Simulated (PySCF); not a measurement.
# AlCl (aluminium monochloride): levels of theory compared

Aim: a comparison of 6 runs (B3LYP/6-31G*, B3LYP/aug-cc-pVTZ, BLYP/aug-cc-pVTZ, M06-2X/aug-cc-pVTZ, PBE/aug-cc-pVTZ, CCSD(T)/aug-cc-pVTZ) of AlCl (aluminium monochloride). Input form: a Python script.

The results are computed with PySCF 2.14.0.

5 further runs of the same task are left out: 5 set aside as unsound or not needed.

### Step 1. The molecule

The species is AlCl (2 atoms), meant as a singlet with charge 0. As SMILES, `[Al][Cl]`. The Al1–Cl2 distance was set to 3.195 Å, away from the relaxed value.

Bond lengths: Al1–Cl2 3.195 Å.

### Step 2. A single-point energy at B3LYP/6-31G(d) (spherical functions) (run 1)

Contents of job.py:

```python
from pyscf import gto, dft

mol = gto.M(
    atom=[
    ('Al', (0.000000, 0.000000, -1.065087)),
    ('Cl', (0.000000, 0.000000, 2.130113)),
],
    basis='6-31g*',
    spin=0,
    max_memory=1860,
    charge=0,
    verbose=3,
)

mf = dft.RKS(mol)
mf.xc = 'b3lyp'
mf.conv_tol = 1e-10
mf.grids.level = 5
mf.kernel()
if not mf.converged:
    mf = mf.newton().run(mf.mo_coeff, mf.mo_occ)

etot = mf.e_tot
print('Final energy', etot)
```

Run with:

```
$ OMP_NUM_THREADS=1 python job.py
```

The log of the run:

```text
converged SCF energy = -702.612211762543
Final energy -702.6122117625432
```

Wall time 2.5 s (1 thread of Arm Neoverse V2, shared host); peak memory 0.21 GiB.

### Step 3. A single-point energy at B3LYP/aug-cc-pVTZ (run 2)

Contents of geometry.xyz:

```xyz
2

Al     0.000000     0.000000    -1.065087
Cl     0.000000     0.000000     2.130113
```

Contents of run.py:

```python
from pyscf import gto, dft

mol = gto.Mole()
mol.atom = 'geometry.xyz'
mol.verbose = 3
mol.max_memory = 1860
mol.spin = 0
mol.basis = 'aug-cc-pvtz'
mol.build()

mf = dft.RKS(mol)
mf.xc = 'b3lyp'
mf.conv_tol = 1e-10
mf.grids.level = 5
mf.kernel()
if not mf.converged:
    mf = mf.newton().run(mf.mo_coeff, mf.mo_occ)

energy = mf.e_tot
print('E(%s) = %.9f' % ('B3LYP', energy))
```

Run with:

```
$ OMP_NUM_THREADS=1 python run.py
```

The log of the run:

```text
converged SCF energy = -702.682749448251
E(B3LYP) = -702.682749448
```

Run time: 7.8 s. Hardware: 1 thread of Arm Neoverse V2, shared host; peak memory 0.47 GiB.

Run 3 isn't shown in full; the table further down has it.

### Step 4. A single-point energy at M06-2X/aug-cc-pVTZ (run 4)

Contents of job.py:

```python
from pyscf import gto, dft

mol = gto.M(
    atom='''
Al   0.000000   0.000000  -1.065087
Cl   0.000000   0.000000   2.130113
''',
    verbose=4,
    max_memory=1860,
    spin=0,
    basis='aug-cc-pvtz',
    charge=0,
)

ks = dft.RKS(mol, xc='m06-2x')
ks.grids.level = 5
ks.conv_tol = 1e-10
ks.kernel()
if not ks.converged:
    ks = ks.newton().run(ks.mo_coeff, ks.mo_occ)

energy = ks.e_tot
print('E(%s) = %.9f' % ('M06-2X', energy))
```

Run with:

```
$ OMP_NUM_THREADS=1 python job.py
```

The log of the run:

```text
PySCF version 2.14.0

[... 73 lines left out ...]
converged SCF energy = -702.609670177283
E(M06-2X) = -702.609670177
```

Run time: 15 s. Hardware: 1 thread of Arm Neoverse V2, shared host; peak memory 0.53 GiB.

Run 5 isn't shown in full; the table further down has it.

### Step 5. A single-point energy at CCSD(T)/aug-cc-pVTZ (run 6)

Changes to geometry.xyz since step 3:

```diff
@@ -1,3 +1,3 @@
 2
-
+AlCl
 Al     0.000000     0.000000    -1.065087
```

Contents of job.py:

```python
from pyscf import gto, cc

system = gto.M(
    atom='geometry.xyz',
    spin=0,
    verbose=4,
    max_memory=1860,
    basis='aug-cc-pvtz',
)

mf = system.RHF()
mf.conv_tol = 1e-10
mf.kernel()
if not mf.converged:
    mf = mf.newton().run(mf.mo_coeff, mf.mo_occ)

mycc = cc.CCSD(mf, frozen=10)
mycc.kernel()
e_t = mycc.ccsd_t()
e_final = mycc.e_tot + e_t
print('Final energy', e_final)
```

Run with:

```
$ OMP_NUM_THREADS=1 python job.py
```

The log of the run:

```text
PySCF version 2.14.0

[... 56 lines left out ...]
converged SCF energy = -701.438662613042
[... 12 lines left out ...]
Init t2, MP2 energy = -701.681955570527  E_corr(MP2) -0.243292957485087
[... 13 lines left out ...]
CCSD converged
[... 2 lines left out ...]
Final energy -701.7194970971782
```

Run time: 17 s. Hardware: 1 thread of Arm Neoverse V2, shared host; peak memory 0.51 GiB.

### Step 6. Overview of the runs

| run | level | integration grid | frozen core orbitals | energy (Eh) | dipole moment (D) of the reference | HOMO energy (eV) | LUMO energy (eV) | wall time |
| --- | --- | --- | --- | --- | --- | --- | --- | --- |
| 1 | B3LYP/6-31G* (spherical functions) | 5 | – | -702.612212 | 8.05 | -6.28 | -3.23 | 2.5 s |
| 2 | B3LYP/aug-cc-pVTZ | 5 | – | -702.682749 | 8.50 | -6.48 | -3.29 | 7.8 s |
| 3 | BLYP/aug-cc-pVTZ | 5 | – | -702.656852 | 7.89 | -5.45 | -3.64 | 8.1 s |
| 4 | M06-2X/aug-cc-pVTZ | 5 | – | -702.609670 | 9.18 | -7.84 | -2.47 | 15 s |
| 5 | PBE/aug-cc-pVTZ | 5 | – | -702.319209 | 7.79 | -5.62 | -3.76 | 8.1 s |
| 6 | CCSD(T)/aug-cc-pVTZ | – | 10 | -701.719497 | 9.78 | -9.45 | -0.73 | 17 s |

### Step 7. What came out

| quantity | value |
| --- | --- |
| run 6: total energy | -701.71950 Eh |
| run 6: dipole moment (Hartree–Fock density) | 9.78 D |
| run 6: HOMO energy (Hartree–Fock orbitals) | -9.45 eV |
| run 6: LUMO energy (Hartree–Fock orbitals) | -0.73 eV |
| run 6: HOMO–LUMO gap (Hartree–Fock orbitals) | 8.72 eV |
| run 6: correlation energy (10 core orbitals frozen) | -280.8 mEh |
| run 6: (T) correction | -12.26 mEh |
| run 6: T1 diagnostic | 0.018 |

What this shows: Over runs 1, 2, 3, 4, 5 the dipole moment (its size) runs from 7.79 D (PBE/aug-cc-pVTZ) to 9.18 D (M06-2X/aug-cc-pVTZ). Over runs 1, 2, 3, 4, 5 the HOMO–LUMO gap runs from 1.81 eV (BLYP/aug-cc-pVTZ) to 5.37 eV (M06-2X/aug-cc-pVTZ). Totals of different functionals can't be ranked against each other. All runs together took 58 s, the longest 17 s.
